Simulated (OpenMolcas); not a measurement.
# [NO2]− (SMILES O=N[O-]): MP2/ANO-RCC-VTZP (DKH2)

What is the energy change on altering one bond length of [NO2]− at MP2/ANO-RCC-VTZP (DKH2)? 

Program for the calculation: OpenMolcas 26.06.

## Step 1: The structure to begin with

The species is [NO2]− (3 atoms), meant as a singlet with charge -1. As SMILES, `O=N[O-]`. The coordinates come from a PBE0-D4/def2-TZVPD relaxation.

Bond lengths: O1–N2 1.245 Å, N2–O3 1.245 Å. Angles: O1–N2–O3 116.8°.

## Step 2: Energy and gradient at MP2/ANO-RCC-VTZP (DKH2)

struct.xyz reads:

```xyz
3

O      0.322840     0.992650     0.287620
N      0.325750    -0.245400     0.151990
O     -0.648590    -0.747260    -0.439610
```

job.inp reads:

```
>>> EXPORT MOLCAS_PRINT=2
&GATEWAY
COORD
struct.xyz
BASIS
ANO-RCC-VTZP
GROUP
NoSym
&SEWARD
&SCF
CHARGE
-1
PRORBITALS
0
&MBPT2
FROZEN
3
GRDT
&ALASKA
```

On the command line:

```
export MOLCAS_MEM=1860
pymolcas job.inp > job.log
```

What it wrote:

```text
--- Start Module: gateway ---

                                              &GATEWAY

                       available to each process: 1.9 GB of memory, 1 thread

++    Symmetry information:
      ---------------------

                    Character Table for C1

                             E
                    a        1  x, y, xy, Rz, z, xz, Ry, yz, Rx, I
--

++    Basis set information:
      ----------------------

      Basis set label: O.ANO-RCC...4S3P2D1F.

      Electronic valence basis set:
      ------------------
      Associated Effective Charge   8.000000 au
      Associated Actual Charge      8.000000 au
      Nuclear Model: Point charge

      Shell  nPrim  nBasis  Cartesian Spherical Contaminant
         s      14       4        X
         p       9       3        X
         d       4       2                 X
         f       3       1                 X

      Basis set label: N.ANO-RCC...4S3P2D1F.

      Electronic valence basis set:
      ------------------
      Associated Effective Charge   7.000000 au
      Associated Actual Charge      7.000000 au
      Nuclear Model: Point charge

      Shell  nPrim  nBasis  Cartesian Spherical Contaminant
         s      14       4        X
         p       9       3        X
         d       4       2                 X
         f       3       1                 X

      Basis set label: O.ANO-RCC...4S3P2D1F.

      Electronic valence basis set:
      ------------------
      Associated Effective Charge   8.000000 au
      Associated Actual Charge      8.000000 au
      Nuclear Model: Point charge

      Shell  nPrim  nBasis  Cartesian Spherical Contaminant
         s      14       4        X
         p       9       3        X
         d       4       2                 X
         f       3       1                 X
--

++    Molecular structure info:
      -------------------------

                    ************************************************
                    **** Cartesian Coordinates / bohr, angstrom ****
                    ************************************************

     Center  Label                x              y              z                     x              y              z
        1      O1               0.610079       1.875837       0.543523              0.322840       0.992650       0.287620
        2      N2               0.615578      -0.463739       0.287219              0.325750      -0.245400       0.151990
        3      O3              -1.225657      -1.412117      -0.830743             -0.648590      -0.747260      -0.439610

                    ***************************************
                    *    InterNuclear Distances / bohr    *
                    ***************************************

               1 O1            2 N2            3 O3
    1 O1       0.000000
    2 N2       2.353579        0.000000
    3 O3       4.008637        2.353595        0.000000

                    *******************************************
                    *    InterNuclear Distances / angstrom    *
                    *******************************************

               1 O1            2 N2            3 O3
    1 O1       0.000000
    2 N2       1.245460        0.000000
    3 O3       2.121279        1.245469        0.000000

                    **************************************
                    *    Valence Bond Angles / degree    *
                    **************************************
                          Atom centers                 Phi
                      1 O1       2 N2       3 O3       116.77
--

            Nuclear Potential Energy             63.55246369 au

--- Stop Module: gateway /rc=_RC_ALL_IS_WELL_ ---

--- Start Module: seward ---

                                              &SEWARD

                       available to each process: 1.9 GB of memory, 1 thread

               SEWARD will generate:
                  Multipole Moment integrals up to order  2
                  Kinetic Energy integrals
                  Nuclear Attraction integrals (point charge)
                  One-Electron Hamiltonian integrals
                  Velocity integrals
                  Relativistic Douglas-Kroll-Hess integrals:
                    - Parametrization         : EXP
                    - DKH order of Hamiltonian: 2
                    - DKH order of Properties : 0
                         - multipole moment operators
                         - electric potential operators
                         - contact operators
                  Orbital angular momentum around ( -0.0267   0.0201  -0.0124 )
                  Velocity quadrupole around ( -0.0267   0.0201  -0.0124 )
                  Atomic mean-field integrals
                  Two-Electron Repulsion integrals

                   Integrals are discarded if absolute value <: 1.00E-14
                   Integral cutoff threshold is set to       <: 1.00E-16

            Nuclear Potential Energy             63.55246369 au

      Basis set specifications :
      Symmetry species         a
      Basis functions           90

--- Stop Module: seward /rc=_RC_ALL_IS_WELL_ ---
--- Module seward spent 5 seconds ---

--- Start Module: scf ---

                                                &SCF

                       available to each process: 1.9 GB of memory, 1 thread

++    Input section:
      --------------

      Header of the integral files:

      Cartesian coordinates in angstrom:
      -----------------------------------------------------
      No.  Label        X            Y            Z
      -----------------------------------------------------
       1   O1         0.32284000   0.99265000   0.28762000
       2   N2         0.32575000  -0.24540000   0.15199000
       3   O3        -0.64859000  -0.74726000  -0.43961000
      -----------------------------------------------------
      Nuclear repulsion energy =   63.55246369
--

++    Orbital specifications:
      -----------------------

      Symmetry species               1
                                     a
      Frozen orbitals                0
      Aufbau                        12
      Start temperature = 0.500
      End temperature   = 0.010
      Temperature Factor= 0.460
      Deleted orbitals               0
      Total number of orbitals      90
      Number of basis functions     90
--

      Molecular charge                          -1.000

++    Optimization specifications:
      ----------------------------

      SCF Algorithm: Conventional
      Minimized density differences are used
      Number of density matrices in core                 5
      Maximum number of NDDO SCF iterations            400
      Maximum number of HF SCF iterations              400
      Threshold for SCF energy change             1.00E-09
      Threshold for density matrix                1.00E-04
      Threshold for Fock matrix                   1.50E-04
      Threshold for linear dependence             1.00E-09
      Threshold at which DIIS is turned on        1.50E-01
      Maximum depth in the DIIS procedure                5
      Maximum depth in the BFGS Hessian update          30
      Threshold at which QNR/C2DIIS is turned on  7.50E-02
      Threshold for Norm(delta) (QNR/C2DIIS)      1.00E-03
      All orbitals punched on: SCFORB
--

      Input vectors read from INPORB
      Orbital file label: *Guess orbitals

++ Convergence information
                                   SCF        iterations: Energy and convergence statistics

Iter     Tot. SCF        One-elec.       Two-elec.     Energy      Max Dij or  Max Fij      DNorm      TNorm      AccCon     Time
         Energy          Energy          Energy        Change      Delta Norm                                                in Sec.
   1  -200.620965911  -416.646769942   152.473340345   0.00E+00    2.84E-01*   1.72E+00*    8.58E+00   1.12E+02   None         0.
   2  -200.698560983  -394.579000733   130.327976063  -7.76E-02*   1.32E-01*   1.53E-01*    4.39E+01   1.03E+02   EDIIS        0.
   3  -203.764743126  -416.314313965   148.997107153  -3.07E+00*   1.37E-01*   1.99E-01*    4.96E+00   1.11E+02   EDIIS        0.
   4  -204.223618796  -412.248275723   144.472193241  -4.59E-01*   8.90E-02*   7.13E-02*    2.24E+00   1.09E+02   EDIIS        0.
   5  -204.302045472  -414.499081515   146.644572358  -7.84E-02*   9.15E-02*   5.25E-02*    8.03E-01   1.10E+02   EDIIS        0.
   6  -204.307660538  -413.622250133   145.762125909  -5.62E-03*   2.60E-02*   3.68E-02*    2.70E-01   1.10E+02   EDIIS        0.

       Fermi aufbau procedure completed!
      nOcc=   12

   7  -204.310508396  -413.873024740   146.010052658  -2.85E-03*   6.95E-03*   1.26E-02*    8.91E-02   1.10E+02   c2DIIS       0.
   8  -204.311341827  -413.893537725   146.029732212  -8.33E-04*   3.36E-03*   1.04E-03*    1.77E-02   1.10E+02   QNRc2DIIS    0.
   9  -204.311368010  -413.848491270   145.984659575  -2.62E-05*   2.27E-03*   1.19E-03*    5.16E-03   1.10E+02   QNRc2DIIS    0.
  10  -204.311378459  -413.858331905   145.994489760  -1.04E-05*   8.97E-04    1.89E-04*    8.00E-04   1.10E+02   QNRc2DIIS    0.
  11  -204.311379385  -413.869161986   146.005318916  -9.26E-07*   1.96E-04    9.28E-05     2.71E-04   1.10E+02   QNRc2DIIS    0.
  12  -204.311379515  -413.866219265   146.002376065  -1.30E-07*   1.34E-04    3.25E-05     5.19E-05   1.10E+02   QNRc2DIIS    0.
  13  -204.311379537  -413.865880429   146.002037207  -2.18E-08*   1.28E-05    2.88E-06     1.15E-04   1.10E+02   QNRc2DIIS    0.
  14  -204.311379537  -413.865885904   146.002042682  -2.91E-10    3.99E-06    8.68E-07     2.63E-04   1.10E+02   QNRc2DIIS    0.

       Convergence after  14 Iterations
--

 *****************************************************************************************************************************
 *                                             SCF/KS-DFT Program, Final results                                             *
 *                                                       Final Results                                                       *
 *****************************************************************************************************************************

::    Total SCF energy                               -204.3113795368
      One-electron energy                            -413.8658859041
      Two-electron energy                             146.0020426816
      Nuclear repulsion energy                         63.5524636857
      Kinetic energy (interpolated)                   205.1124702727
      Virial theorem                                    0.9960943831
      Total spin, S(S+1)                                0.0000000000
      Total spin, S                                     0.0000000000
      Max non-diagonal density matrix element           0.0000034903
      Max non-diagonal Fock matrix element              0.0000004592

      No orbitals printed

++    Molecular charges:
      ------------------

      Mulliken charges per centre
      ---------------------------

                O1      N2      O3
      Total    8.6391  6.7218  8.6391

      N-E     -0.6391  0.2782 -0.6391

      Total electronic charge=   24.000000

      Total            charge=   -1.000000
--

++    Static properties:
      ------------------

      LoProp Charges per center

                   O1       N2       O3
      Nuclear      8.0000   7.0000   8.0000
      Electronic  -8.6441  -6.7117  -8.6441

      Total       -0.6441   0.2883  -0.6441
--

++    Natural Bond Order analysis
      ---------------------------
      Based on LoProp computed density
      -------------------------------------------------------------------------------------
      Atom A       Atom B       Bond Order
        O1           N2             0.786
      -------------------------------------------------------------------------------------
      NBO located      1.573 electrons involved in    1 bonds.
      NBO located      1.001 non-bonded electrons on atom O1
      NBO located      0.944 non-bonded electrons on atom O1
      NBO located      0.997 non-bonded electrons on atom N2
      NBO located      1.001 non-bonded electrons on atom O3
      NBO located      0.922 non-bonded electrons on atom O3
      The remaining    5.811 electrons are to be considered as diffuse
--

++    Molecular properties:
      ---------------------

      Charge (e):
                      =   -1.0000
      Dipole Moment (debye):
      Origin of the operator (angstrom)=   -0.0141    0.0106   -0.0066
                   X=  5.3802E-01               Y= -4.0523E-01               Z=  2.5104E-01           Total=  7.1881E-01
      Center of Charge (angstrom)
                     X=   -0.12611942               Y=    0.09499018               Z=   -0.05884716
      Quadrupole Moment (debye*angstrom):
      Origin of the operator (angstrom)=   -0.0141    0.0106   -0.0066
                  XX= -2.0822E+01              XY= -2.0422E+00              XZ= -1.9407E+00              YY= -2.4030E+01
                  YZ= -1.8244E+00              ZZ= -1.8975E+01
      In traceless form (debye*angstrom)
                  XX=  6.8057E-01              XY= -3.0634E+00              XZ= -2.9111E+00              YY= -4.1313E+00
                  YZ= -2.7367E+00              ZZ=  3.4507E+00
--

--- Stop Module: scf /rc=_RC_ALL_IS_WELL_ ---
--- Module scf spent 4 seconds ---

--- Start Module: mbpt2 ---

                                               &MBPT2

                       available to each process: 1.9 GB of memory, 1 thread

WARNING!
Default frozen orbitals as non valence orbitals is overwritten by user input.
Default values:   3

      Cartesian coordinates in angstrom:
      -----------------------------------------------------
      No.  Label        X            Y            Z
      -----------------------------------------------------
       1   O1         0.32284000   0.99265000   0.28762000
       2   N2         0.32575000  -0.24540000   0.15199000
       3   O3        -0.64859000  -0.74726000  -0.43961000
      -----------------------------------------------------
      Nuclear repulsion energy =   63.55246369

      Contents of RUNFILE file:
      -------------------------

      Symmetry species                           1
                                                 a
      Number of basis functions                 90
      Frozen occupied orbitals                   3
      Active occupied orbitals                   9
      Active external orbitals                  78
      Deleted external orbitals                  0

      Reference numbers of frozen occupied orbitals according to the original input sequence
      symmetry species 1                        1  2  3

      Energies of the active occupied orbitals

      symmetry species 1                    -1.282170     -1.080823     -0.612647     -0.435305     -0.427435
                                            -0.388582     -0.210199     -0.186314     -0.152433

      Energies of the active external orbitals

      symmetry species 1                     0.376750      0.403710      0.411914      0.473839      0.514007
                                             0.587311      0.607925      0.659712      0.823356      0.838267
                                             0.936075      0.950246      1.043307      1.198288      1.222641
                                             1.342528      1.384066      1.484223      1.605296      1.640364
                                             1.672806      1.727177      1.944560      1.944968      1.958614
                                             2.036615      2.046133      2.165197      2.226792      2.380953
                                             2.514721      2.657969      2.684117      2.750520      2.973742
                                             3.242630      3.253190      3.268278      3.436336      3.453308
                                             3.586944      3.812609      3.936777      4.167533      4.256963
                                             4.298507      4.401252      4.430844      4.484945      4.569758
                                             4.632028      4.663789      4.742774      4.795696      4.974618
                                             5.097431      5.098993      5.126215      5.247848      5.255831
                                             5.553827      5.577043      5.586031      5.637607      5.814464
                                             5.872553      5.922682      6.001058      6.181446      6.463221
                                             7.003962      7.176235      7.575039      7.661575      7.711528
                                             8.243517      9.495016     11.079341

      ********************************************************************************************************
      *                                               Results                                                *
      ********************************************************************************************************

 Conventional algorithm used...

       SCF energy                           =     -204.3113795368 a.u.
       Second-order correlation energy      =       -0.6900198212 a.u.

       Total energy                         =     -205.0013993580 a.u.
       Reference weight ( Cref**2 )         =        0.83852

::    Total MBPT2 energy                             -205.0013993580

++    Molecular properties:
      ---------------------

      Charge (e):
                      =   -1.0000
      Dipole Moment (debye):
      Origin of the operator (angstrom)=   -0.0141    0.0106   -0.0066
                   X=  2.6428E-01               Y= -1.9902E-01               Z=  1.2332E-01           Total=  3.5307E-01
      Center of Charge (angstrom)
                     X=   -0.06912891               Y=    0.05205984               Z=   -0.03225600
      Quadrupole Moment (debye*angstrom):
      Origin of the operator (angstrom)=   -0.0141    0.0106   -0.0066
                  XX= -2.1474E+01              XY= -1.6847E+00              XZ= -2.0311E+00              YY= -2.4393E+01
                  YZ= -1.6220E+00              ZZ= -1.9418E+01
      In traceless form (debye*angstrom)
                  XX=  4.3184E-01              XY= -2.5271E+00              XZ= -3.0466E+00              YY= -3.9473E+00
                  YZ= -2.4330E+00              ZZ=  3.5154E+00
--

       Zeroth-order energy (E0)             =      -58.3093368552 a.u.

       Shanks-type energy S1(E)             =     -205.0046759441 a.u.

       Data processing and timing information:

       Section                                              time(sec)
                                                          CPU  Elapsed

      Input data processing                              0.03      0.04
      Transformation of integrals                        2.90      3.36
      MBPT2 calculations (BJAI)                          3.19      3.89
      Total MBPT2 calculations                           6.12      7.29

--- Stop Module: mbpt2 /rc=_RC_ALL_IS_WELL_ ---
--- Module mbpt2 spent 7 seconds ---

--- Start Module: alaska ---

                                              &ALASKA

                       available to each process: 1.9 GB of memory, 1 thread

                     Threshold for contributions to the gradient: 1.000E-07

                    ********************************************
                    * Symmetry Adapted Cartesian Displacements *
                    ********************************************

           Irreducible representation : a
           Basis function(s) of irrep: x, y, xy, Rz, z, xz, Ry, yz, Rx, I

 Basis Label        Type   Center Phase
   1   O1           x         1     1
   2   O1           y         1     1
   3   O1           z         1     1
   4   N2           x         2     1
   5   N2           y         2     1
   6   N2           z         2     1
   7   O3           x         3     1
   8   O3           y         3     1
   9   O3           z         3     1

                     No automatic utilization of translational and rotational invariance of the energy is employed.

 Conventional ERI gradients!

 **************************************************
 *              Molecular gradients               *
 **************************************************

  Irreducible representation: a
 ------------------------------------------------------------------------------------------
                              X                       Y                       Z
 ------------------------------------------------------------------------------------------
  O1                2.56961463075078E-03   -2.82872267875121E-02   -1.72196570137029E-03
  N2               -2.58460637218221E-02    1.94786606370005E-02   -1.20584836783704E-02
  O3                2.32764490910817E-02    8.80856615055414E-03    1.37804493797571E-02
 ------------------------------------------------------------------------------------------

--- Stop Module: alaska /rc=_RC_ALL_IS_WELL_ ---
--- Module alaska spent 23 seconds ---

.##################.
.# Happy landing! #.
.##################.

    Timing: Wall=40.72 User=37.68 System=3.02
```

Wall time 41 s (1 thread of Arm Neoverse V1, shared host); peak memory 0.51 GiB.

(Part 1 of 2 ends here.)
